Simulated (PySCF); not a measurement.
Lewis adducts of Al(F)3. All species are isolated molecules in the gas phase. One relaxed conformer stands for each flexible species; it need not be the lowest. Strings in code marks are SMILES.

Method: B3LYP-D3(BJ)/def2-TZVP // B3LYP-D3(BJ)/def2-SVP run with PySCF. All candidates: neutral, multiplicity 1. B3LYP has the VWN-RPA correlation part, as in Gaussian. Excitations are Tamm–Dancoff values on a coarser integration grid. The basis has no diffuse functions, so Rydberg states are missing or too high.

```yaml
S1 excitation (TDA): 8.04 eV
HOMO–LUMO gap: 9.41 eV
T1 excitation (TDA): 7.80 eV
```

### Question
Identify which member has these values.
A) [Al(F)3(O(CH3)2)]
B) [Al(F)3(N(CH3)3)]
C) `[F][Al]([F])[F]`
D) `CN(C)C`

### Answer
C, `[F][Al]([F])[F]`. The others give [Al(F)3(N(CH3)3)]: 8.29 eV, 9.21 eV, 8.01 eV; [Al(F)3(O(CH3)2)]: 8.22 eV, 9.38 eV, 7.79 eV; `CN(C)C`: 5.74 eV, 6.70 eV, 5.55 eV
